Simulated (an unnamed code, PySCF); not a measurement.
How the smallest direct gap on the k points sampled of zinc-blende BP moves with the method

No measured gap is used here.

PBE and G0W0@Hartree–Fock are at the measured cell (a = 4.538 Å), r²SCAN+rVV10 at its own relaxed cell (11.63 Å³/atom).

Q: Put these levels in order of the smallest direct gap on the k points sampled that they give for zinc-blende BP, smallest first: G0W0@Hartree–Fock (PySCF), PBE (unnamed code), r²SCAN+rVV10 (unnamed code).

A: PBE (3.40 eV), r²SCAN+rVV10 (3.60 eV), G0W0@Hartree–Fock (6.18 eV)

At these levels the smallest gap is indirect and lower: r²SCAN+rVV10 1.38, G0W0@Hartree–Fock 3.47, PBE 1.24 eV. Computed values are for a static lattice.  A ± on a computed value is a rough bar: the spread of its extrapolation, a floor set from checks against published values, or a statistical error. Values are at the measured cell; r²SCAN+rVV10 at the level's own equilibrium cell. Cutoffs differ between the levels. The unnamed code's density-functional and Hartree–Fock values are scalar-relativistic unless marked +SOC, with PAW data made under PBE.
